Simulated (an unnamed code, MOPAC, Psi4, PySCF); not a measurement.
System: C4H5, net charge 0, doublet state. SMILES: C=[C]C=C
Geometry from a B3LYP-D3(BJ)/def2-TZVP (unnamed code) optimisation:
```xyz
9

C      0.8696     1.6652    -0.1227
C      0.1066     0.6301     0.0387
C     -0.6871    -0.4439     0.2069
C     -0.3428    -1.7568    -0.0904
H      1.5364     2.0155     0.6625
H      0.8806     2.2317    -1.0515
H     -1.6792    -0.2534     0.6105
H      0.6296    -2.0016    -0.4934
H     -1.0451    -2.5599     0.0769
```
Charge 0, spin multiplicity 2.

Wanted: enthalpy of formation at 298 K, in kcal/mol. Set-up: 6-31G* and kin with 6d, 5d where marked; non-relativistic; 6-311+G** with 5d; no dispersion term unless named; spin-orbit terms left out; LANL2DZ all-electron up to Ne; UHF or UKS for open shells; frozen cores in correlated levels. Ab initio and DFT rows: single points at B3LYP-D3(BJ) geometries (unnamed code), with unscaled harmonic terms from B3LYP/6-31G* at its own minima, enthalpies of formation by atomisation with measured atoms. Semi-empirical rows: MOPAC heats of formation at their own minima for 298 K. A UHF reference is markedly spin-contaminated in at least one set, which strains HF and MP2.

| level | program | enthalpy of formation at 298 K (kcal/mol) |
|---|---|---|
| PM6 | MOPAC | 56.4 |
| HF/3-21G | unnamed code | 332.4 |
| HF/6-31G* | unnamed code | 303.5 |
| PBE/LANL2DZ | unnamed code | 70.4 |
| PBE/def2-SVP | unnamed code | 39.4 |
| BLYP/6-31G* | unnamed code | 76.3 |
| B3LYP/6-311+G** | unnamed code | 80.4 |
| PBE0/6-31G* | unnamed code | 66.0 |
| PBE0/6-311+G** | unnamed code | 69.5 |
| M06-2X/6-311+G** | PySCF | 82.1 |
| wB97X-D/6-31G* | Psi4 | 77.3 |
| MP2/6-31G* | unnamed code | 148.3 |
| B3PW91/6-31G* (5d) | PySCF | 69.5 |
| PBE/def2-TZVPD | unnamed code | 46.9 |
| B3LYP-D3(BJ)/def2-TZVPD | unnamed code + dftd3 | 69.2 |
| wB97M-V/def2-TZVPD | unnamed code | 74.7 |

No value to compare with is used here. The 13 habitual levels span 39.4 (PBE/def2-SVP) to 332.4 kcal/mol (HF/3-21G); PBE/def2-TZVPD gives 46.9.

The levels are drawn from those run, B3LYP/6-31G* more often than the rest, none by its result; runs whose electronic state is in doubt are left out.
